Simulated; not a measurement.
Pulling on the Cl1–Cl2 bond in Cl2 (multiplicity 1 held). Energies count from the point at 2.013 Å.


Active spaces are followed from rest.

Frozen-core correlation.

Run with an electronic-structure code (Gaussian basis) for Hartree–Fock, density functionals and correlated methods. Values without a source in brackets are computed.

Q: Predict the energy at R = 8.054 Å from FIC-MRCISD+Q on CASSCF(14,8)/cc-pV(D+d)Z.

A: 42.8 kcal/mol

Q: What is the computed energy at R = 8.054 Å (FIC-MRCISD on CASSCF(14,8)/cc-pV(D+d)Z)?

A: 41.7 kcal/mol

The program is an electronic-structure code.
